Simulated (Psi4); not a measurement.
**wB97X-D/aug-cc-pVDZ (sweep point 4) run of S2O (Disulfur monoxide)**

Aim: the vertical singlet–triplet gap of S2O (Disulfur monoxide) at wB97X-D/aug-cc-pVDZ (sweep point 4), from 2 runs. 

The calculation is run with Psi4 1.11.

**1. Starting point**

The species is S2O (3 atoms), meant as a singlet with charge 0. As SMILES, `O=S=S`. The coordinates come from a GFN2-xTB relaxation.

Bond lengths: O1–S2 1.448 Å, S2–S3 1.909 Å. Angles: O1–S2–S3 114.6°.

**2. A single-point energy at wB97X-D/aug-cc-pVDZ (sweep point 4)**

The input, input.inp:

```
memory 1600 mb

molecule {
  0 1
  O      0.431370     1.195520     0.483120
  S      0.559470    -0.210460     0.159300
  S     -0.990830    -0.985060    -0.642420
  units angstrom
  symmetry c1
}

set {
  basis aug-cc-pVDZ
  puream true
  scf_type pk
  dft_radial_points 99
  dft_spherical_points 590
}

e, wfn = energy('wb97x-d', return_wfn=True)
print_variables()
```

Run with:

```console
$ psi4 -i input.inp -o input.out -n 1
```

input.out:

```text
[...]
  Running in c1 symmetry.
[...]
  Nuclear repulsion =  141.589658025273081
[...]
  Multiplicity = 1
[...]
  Nalpha       = 20
  Nbeta        = 20
[...]
    Number of basis functions: 77
[...]
   @RKS iter   1:  -871.38850747597462    4.46795e-02   7.93580e-03 ADIIS/DIIS
[...]
   @RKS iter   9:  -871.54430984522787   -2.61863e-08   6.06629e-07 DIIS
[...]
    Orbital Energies [Eh]
    ---------------------
    Doubly Occupied:
       1A    -89.226080     2A    -89.080201     3A    -19.326479
       4A     -8.231307     5A     -8.100844     6A     -6.179238
       7A     -6.178110     8A     -6.173245     9A     -6.049250
      10A     -6.046928    11A     -6.039940    12A     -1.216052
      13A     -0.925303    14A     -0.712557    15A     -0.560733
      16A     -0.557925    17A     -0.557457    18A     -0.396852
      19A     -0.393922    20A     -0.367424
[...]
  @RKS Final Energy:  -871.54430984522787
   => Energetics <=
    Nuclear Repulsion Energy =            141.5896580252730814
    One-Electron Energy =               -1483.6684891616055211
    Two-Electron Energy =                 514.1091638177696268
    DFT Exchange-Correlation Energy =     -43.5745292476690409
    Empirical Dispersion Energy =          -0.0001132789961295
    VV10 Nonlocal Energy =                  0.0000000000000000
    Total Energy =                       -871.5443098452278718
[...]
 Multipole Moments:
 ------------------------------------------------------------------------------------
     Multipole            Electronic (a.u.)      Nuclear  (a.u.)        Total (a.u.)
 ------------------------------------------------------------------------------------
 L = 1.  Multiply by 2.5417464519 to convert [e a0] to [Debye]
 Dipole X            :          0.2498098           -0.0058035            0.2440063
 Dipole Y            :         -0.5056575           -0.0124088           -0.5180664
 Dipole Z            :          0.0000000           -0.0000000            0.0000000
 Magnitude           :                                                    0.5726533
[...]
```

Run time: 25 s. Hardware: 1 thread of Intel Xeon Platinum 8488C (Sapphire Rapids), shared host; peak memory 0.76 GiB.

**3. The triplet at the same level**

The input, job.inp:

```
memory 1600 mb

molecule geom {
  0 3
  O      0.431370     1.195520     0.483120
  S      0.559470    -0.210460     0.159300
  S     -0.990830    -0.985060    -0.642420
  symmetry c1
}

set basis aug-cc-pVDZ
set reference uks
set puream true
set scf_type pk
set dft_radial_points 99
set dft_spherical_points 590
set maxiter 150

e, wfn = energy('wb97x-d', return_wfn=True)
```

Run with:

```console
$ psi4 -n 1 job.inp job.out
```

job.out:

```text
[...]
  Running in c1 symmetry.
[...]
  Nuclear repulsion =  141.589658025273081
[...]
  Multiplicity = 3
[...]
  Nalpha       = 21
  Nbeta        = 19
[...]
    Number of basis functions: 77
[...]
   @UKS iter   1:  -871.31929660946821    1.13890e-01   7.88338e-03 ADIIS/DIIS
[...]
   @UKS iter  15:  -871.47954351379542   -1.21144e-08   6.57466e-07 DIIS
[...]
   @S^2 Observed:                2.009880093E+00
[...]
    Orbital Energies [Eh]
    ---------------------
    Alpha Occupied:
       1A    -89.174965     2A    -89.116666     3A    -19.303304
       4A     -8.188548     5A     -8.138067     6A     -6.137098
       7A     -6.133827     8A     -6.132365     9A     -6.092330
      10A     -6.082818    11A     -6.077073    12A     -1.204326
      13A     -0.950862    14A     -0.730365    15A     -0.566394
      16A     -0.559140    17A     -0.553377    18A     -0.430083
      19A     -0.429618    20A     -0.394652    21A     -0.299606
    Alpha Virtual:
      22A      0.040527    23A      0.068476    24A      0.082962
      25A      0.094940    26A      0.101697    27A      0.113515
[...]
  @UKS Final Energy:  -871.47954351379542
   => Energetics <=
    Nuclear Repulsion Energy =            141.5896580252730814
    One-Electron Energy =               -1483.8382212654703380
    Two-Electron Energy =                 514.3814641701931123
    DFT Exchange-Correlation Energy =     -43.6123311647952860
    Empirical Dispersion Energy =          -0.0001132789961295
    VV10 Nonlocal Energy =                  0.0000000000000000
    Total Energy =                       -871.4795435137954200
[...]
 Multipole Moments:
 ------------------------------------------------------------------------------------
     Multipole            Electronic (a.u.)      Nuclear  (a.u.)        Total (a.u.)
 ------------------------------------------------------------------------------------
 L = 1.  Multiply by 2.5417464519 to convert [e a0] to [Debye]
 Dipole X            :         -0.2279024           -0.0058035           -0.2337059
 Dipole Y            :         -0.7515220           -0.0124088           -0.7639308
 Dipole Z            :          0.0000000           -0.0000000            0.0000000
 Magnitude           :                                                    0.7988797
[...]
```

Wall time 29 s (1 thread of Intel Xeon Platinum 8488C (Sapphire Rapids), shared host); peak memory 0.76 GiB.

**4. Results**

Level: wB97X-D/aug-cc-pVDZ (sweep point 4).

| quantity | value |
| --- | --- |
| singlet: total energy | -871.54431 Eh |
| singlet: dipole moment | 1.46 D |
| singlet: HOMO energy | -10.00 eV |
| singlet: LUMO energy | -2.46 eV |
| singlet: HOMO–LUMO gap | 7.54 eV |
| singlet: dispersion energy | -0.30 kJ/mol |
| triplet: total energy | -871.47954 Eh |
| triplet: dipole moment | 2.03 D |
| triplet: HOMO energy (highest over α and β) | -8.15 eV |
| triplet: LUMO energy (lowest over α and β) | -4.14 eV |
| triplet: dispersion energy | -0.30 kJ/mol |
| triplet: ⟨S²⟩ | 2.010 |
| vertical energy of the triplet above the singlet | 1.762 eV |

In words: At this shape the triplet lies 1.76 eV (170 kJ/mol) above the singlet.
